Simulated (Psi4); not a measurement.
# doublet CF3: levels of theory compared

Aim: a comparison of 4 runs (U-r2SCAN/def2-SVPD, UB3LYP/def2-SVPD, UCAM-B3LYP/def2-SVPD, UTPSS/def2-SVPD) of doublet CF3. 

The results are computed with Psi4 1.11.

## (1) Starting point

CF3: 4 atoms, total charge 0, spin state doublet. SMILES of the parent species: `F[C+](F)F`. Geometry: relaxed at PBE0-D4/def2-TZVP. That shape belongs to the parent species and isn't relaxed for this state.

Bond lengths: F1–C2 1.230 Å, C2–F3 1.230 Å, C2–F4 1.230 Å. Angles: F1–C2–F3 120.0°, F1–C2–F4 120.0°, F3–C2–F4 120.0°.

## (2) Energy and gradient at U-r2SCAN/def2-SVPD (run 1)

File input.dat:

```
memory 2200 MB

molecule {
  0 2
  F
  C 1 1.229636
  F 2 1.229663 1 119.99997
  F 2 1.229643 1 119.99607 3 -179.99577
  symmetry c1
  no_reorient
  no_com
}

set basis def2-SVPD
set reference uks
set puream true
set e_convergence 1e-09
set d_convergence 1e-08
set scf_type pk
set dft_radial_points 99
set dft_spherical_points 590
set maxiter 100

energy_value, wavefunction = gradient('r2scan', return_wfn=True)
oeprop(wavefunction, 'MULLIKEN_CHARGES', 'MAYER_INDICES', 'DIPOLE', title='R2SCAN')
```

Command:

```console
$ psi4 -n 1 input.dat output.dat
```

output.dat:

```text
[...]
  Running in c1 symmetry.
[...]
  Nuclear repulsion =  130.092759845530310
[...]
  Multiplicity = 2
[...]
  Nalpha       = 17
  Nbeta        = 16
[...]
    Number of basis functions: 89
[...]
   @UKS iter   1:  -337.06338896404907    3.57613e-01   4.63274e-03 ADIIS/DIIS
[...]
   @UKS iter  10:  -337.11760558269617   -5.05338e-11   5.87050e-09 DIIS
[...]
   @S^2 Observed:                7.546338848E-01
[...]
  @UKS Final Energy:  -337.11760558269617
   => Energetics <=
    Nuclear Repulsion Energy =            130.0927598455303098
    One-Electron Energy =                -725.9413348817639644
    Two-Electron Energy =                 295.4858737793354067
    DFT Exchange-Correlation Energy =     -36.7549043257979164
    Empirical Dispersion Energy =           0.0000000000000000
    VV10 Nonlocal Energy =                  0.0000000000000000
    Total Energy =                       -337.1176055826961715
[...]
  -Total Gradient:
     Atom            X                  Y                   Z
    ------   -----------------  -----------------  -----------------
       1        0.000010213880     0.000019940300     0.123556328087
       2       -0.000038484324     0.000024694327    -0.000007415036
       3        0.000010204142     0.106943269037    -0.061756094887
       4        0.000018137658    -0.106982529790    -0.061784260355
[...]
 Multipole Moments:
 ------------------------------------------------------------------------------------
     Multipole            Electronic (a.u.)      Nuclear  (a.u.)        Total (a.u.)
 ------------------------------------------------------------------------------------
 L = 1.  Multiply by 2.5417464519 to convert [e a0] to [Debye]
 Dipole X            :         -0.0000503            0.0000129           -0.0000374
 Dipole Y            :          0.0000347           -0.0000040            0.0000306
 Dipole Z            :          0.0000097            0.0000093            0.0000190
 Magnitude           :                                                    0.0000519
[...]
  Mulliken Charges: (a.u.)
   Center  Symbol    Alpha    Beta     Spin     Total
       1     F     4.71049  4.66569  0.04480 -0.37617
       2     C     2.86853  2.00289  0.86564  1.12857
       3     F     4.71051  4.66573  0.04477 -0.37624
       4     F     4.71047  4.66569  0.04479 -0.37616
   Total alpha = 17.00000, Total beta = 16.00000, Total charge =  0.00000
  Mayer Bond Indices:
  Total Bond Index:
  Irrep: 1 Size: 4 x 4
[...]
```

Run time: 80 s. Hardware: 1 thread of Intel Xeon at 2.50GHz (Skylake/Cascade Lake), shared host; peak memory 1 GiB.

## (3) Energy and gradient at UB3LYP/def2-SVPD (run 2)

File job.json:

```json
{
 "schema_name": "qcschema_input",
 "schema_version": 1,
 "molecule": {
  "schema_name": "qcschema_molecule",
  "schema_version": 2,
  "symbols": ["F", "C", "F", "F"],
  "geometry": [1.32016267, -0.21656261, 1.89993065, 0.0, 0.0, 0.0, -1.15178807, -1.83945941, -0.83034566, -0.16818563, 2.05602202, -1.06958499],
  "molecular_charge": 0,
  "molecular_multiplicity": 2,
  "fix_symmetry": "c1"
 },
 "driver": "gradient",
 "model": {
  "method": "b3lyp",
  "basis": "def2-SVPD"
 },
 "keywords": {
  "reference": "uks",
  "puream": true,
  "e_convergence": 1e-09,
  "d_convergence": 1e-08,
  "scf_type": "pk",
  "dft_radial_points": 99,
  "dft_spherical_points": 590,
  "maxiter": 100
 }
}
```

Command:

```console
$ psi4 --qcschema job.json -n 1 --memory 2200MB
```

stdout:

```text
[...]
  Running in c1 symmetry.
[...]
  Nuclear repulsion =  130.092792062565593
[...]
  Multiplicity = 2
[...]
  Nalpha       = 17
  Nbeta        = 16
[...]
    Number of basis functions: 89
[...]
   @UKS iter   1:  -337.20782313338344    3.48197e-01   4.77976e-03 ADIIS/DIIS
[...]
   @UKS iter  10:  -337.26286292728724   -1.73941e-11   3.38004e-09 DIIS
[...]
   @S^2 Observed:                7.527925645E-01
[...]
  @UKS Final Energy:  -337.26286292728724
   => Energetics <=
    Nuclear Repulsion Energy =            130.0927920625655929
    One-Electron Energy =                -725.8775691923243585
    Two-Electron Energy =                 288.3317640719854467
    DFT Exchange-Correlation Energy =     -29.8098498695138936
    Empirical Dispersion Energy =           0.0000000000000000
    VV10 Nonlocal Energy =                  0.0000000000000000
    Total Energy =                       -337.2628629272872445
[...]
 Multipole Moments:
 ------------------------------------------------------------------------------------
     Multipole            Electronic (a.u.)      Nuclear  (a.u.)        Total (a.u.)
 ------------------------------------------------------------------------------------
 L = 1.  Multiply by 2.5417464519 to convert [e a0] to [Debye]
 Dipole X            :          0.0000374           -0.0000164            0.0000210
 Dipole Y            :         -0.0000043            0.0000000           -0.0000043
 Dipole Z            :         -0.0000366            0.0000000           -0.0000366
 Magnitude           :                                                    0.0000424
[...]
  -Total Gradient:
     Atom            X                  Y                   Z
    ------   -----------------  -----------------  -----------------
       1       -0.070076776364     0.011506683605    -0.100839408924
       2        0.000044754063     0.000010097778    -0.000007737161
       3        0.061099381745     0.097588875960     0.044060586644
       4        0.008932746253    -0.109110355366     0.056788663373
[...]
```

The result, in JSON:

```text
{
 "driver": "gradient",
 "model": {
  "method": "b3lyp",
  "basis": "def2-SVPD"
 },
 "success": true,
 "return_result": [-0.07007677636413195, 0.011506683604887782, -0.1008394089236942, 4.475406267183952e-05, 1.009777840559696e-05, -7.737160659741784e-06, 0.061099381745267495, 0.09758887596016658, 0.044060586643509786, 0.008932746252857778, -0.10911035536557873, 0.05678866337309005],
 "properties": {
  "calcinfo_nbasis": 89,
  "calcinfo_nmo": 89,
  "calcinfo_nalpha": 17,
  "calcinfo_nbeta": 16,
  "calcinfo_natom": 4,
  "nuclear_repulsion_energy": 130.0927920625656,
  "return_energy": -337.26286292728724,
  "return_gradient": [-0.07007677636413195, 0.011506683604887782, -0.1008394089236942, 4.475406267183952e-05, 1.009777840559696e-05, -7.737160659741784e-06, 0.061099381745267495, 0.09758887596016658, 0.044060586643509786, 0.008932746252857778, -0.10911035536557873, 0.05678866337309005],
  "scf_one_electron_energy": -725.8775691923244,
  "scf_two_electron_energy": 288.33176407198545,
  "scf_xc_energy": -29.809849869513894,
  "scf_dipole_moment": [2.1006444128168766e-05, -4.279477806568011e-06, -3.659441708991906e-05],
  "scf_total_energy": -337.26286292728724,
  "scf_total_gradient": [-0.07007677636413195, 0.011506683604887782, -0.1008394089236942, 4.475406267183952e-05, 1.009777840559696e-05, -7.737160659741784e-06, 0.061099381745267495, 0.09758887596016658, 0.044060586643509786, 0.008932746252857778, -0.10911035536557873, 0.05678866337309005],
  "scf_iterations": 10
 }
}
```

Run time: 39 s. Hardware: 1 thread of Intel Xeon at 2.50GHz (Skylake/Cascade Lake), shared host; peak memory 0.89 GiB.

Run 3 isn't shown in full; the table further down has it.

## (4) Energy and gradient at UTPSS/def2-SVPD (run 4)

File job.py:

```python
import psi4

psi4.set_memory('2200 MB')
psi4.set_num_threads(1)
psi4.core.set_output_file('output.dat', False)

molecule = psi4.geometry("""
0 2
F      0.698600    -0.114600     1.005400
C      0.000000     0.000000     0.000000
F     -0.609500    -0.973400    -0.439400
F     -0.089000     1.088000    -0.566000
symmetry c1
no_reorient
no_com
""")

psi4.set_options({
    'basis': 'def2-SVPD',
    'reference': 'uks',
    'puream': True,
    'e_convergence': 1e-09,
    'd_convergence': 1e-08,
    'scf_type': 'pk',
    'dft_radial_points': 99,
    'dft_spherical_points': 590,
    'maxiter': 100,
})

energy_value, wavefunction = psi4.gradient("tpss", molecule=molecule, return_wfn=True)
psi4.oeprop(wavefunction, "LOWDIN_CHARGES", "DIPOLE", "QUADRUPOLE", title="TPSS")
print('gradient / Eh bohr^-1')
print(energy_value.np.round(6))
print(f'energy = {wavefunction.energy():.10f} Eh')
```

Command:

```console
$ python job.py
```

output.dat:

```text
[...]
  Running in c1 symmetry.
[...]
  Nuclear repulsion =  130.092792016670501
[...]
  Multiplicity = 2
[...]
  Nalpha       = 17
  Nbeta        = 16
[...]
    Number of basis functions: 89
[...]
   @UKS iter   1:  -337.22383850744626    3.83062e-01   4.89381e-03 DIIS/ADIIS
[...]
   @UKS iter  10:  -337.28528340179116   -1.55751e-11   6.86407e-09 DIIS
[...]
   @S^2 Observed:                7.528792738E-01
[...]
  @UKS Final Energy:  -337.28528340179116
   => Energetics <=
    Nuclear Repulsion Energy =            130.0927920166705007
    One-Electron Energy =                -725.9047614415071621
    Two-Electron Energy =                 295.4426807513700624
    DFT Exchange-Correlation Energy =     -36.9159947283245842
    Empirical Dispersion Energy =           0.0000000000000000
    VV10 Nonlocal Energy =                  0.0000000000000000
    Total Energy =                       -337.2852834017911619
[...]
  -Total Gradient:
     Atom            X                  Y                   Z
    ------   -----------------  -----------------  -----------------
       1       -0.076254824595     0.012521697461    -0.109730225690
       2        0.000047346186     0.000009789797    -0.000008363638
       3        0.066487466162     0.106195203840     0.047945460717
       4        0.009726389922    -0.118733698066     0.061804819920
[...]
 Multipole Moments:
 ------------------------------------------------------------------------------------
     Multipole            Electronic (a.u.)      Nuclear  (a.u.)        Total (a.u.)
 ------------------------------------------------------------------------------------
 L = 1.  Multiply by 2.5417464519 to convert [e a0] to [Debye]
 Dipole X            :         -0.0016778            0.0017008            0.0000230
 Dipole Y            :         -0.0000036            0.0000000           -0.0000036
 Dipole Z            :         -0.0000352            0.0000000           -0.0000352
 Magnitude           :                                                    0.0000422
 L = 2.  Multiply by 1.3450342976 to convert [e a0^2] to [Debye ang]
 Quadrupole XX       :        -42.5566347           27.8795848          -14.6770499
 Quadrupole XY       :        -13.6205173           13.3827856           -0.2377317
[...]
```

The script printed:

```text
gradient / Eh bohr^-1
[[-7.62550e-02  1.25220e-02 -1.09730e-01]
 [ 4.70000e-05  1.00000e-05 -8.00000e-06]
 [ 6.64870e-02  1.06195e-01  4.79450e-02]
 [ 9.72600e-03 -1.18734e-01  6.18050e-02]]
energy = -337.2852834018 Eh
```

It took 94 s on 1 thread of Intel Xeon at 2.50GHz (Skylake/Cascade Lake), shared host; peak memory 1 GiB.

## (5) The series

```
run                 level      task  energy (Eh)  dipole moment (D)  HOMO energy (eV)  LUMO energy (eV)  wall time
  1    U-r2SCAN/def2-SVPD  gradient  -337.117606               0.00             -2.91              0.06       80 s
  2      UB3LYP/def2-SVPD  gradient  -337.262863               0.00             -3.94             -0.13       39 s
  3  UCAM-B3LYP/def2-SVPD    energy  -337.184513               0.00             -5.76              0.79       38 s
  4       UTPSS/def2-SVPD  gradient  -337.285283               0.00             -2.59             -0.37       94 s
```

## (6) Outcome

| quantity | value |
| --- | --- |
| run 4: total energy | -337.28528 Eh |
| run 4: dipole moment | 0.00 D |
| run 4: HOMO energy (highest over α and β) | -2.59 eV |
| run 4: LUMO energy (lowest over α and β) | -0.37 eV |
| run 4: ⟨S²⟩ | 0.753 |
| run 4: largest force on an atom | 6.901 eV/Å |

In words: Totals of different functionals can't be ranked against each other. All runs together took 4.2 min, the longest 94 s.
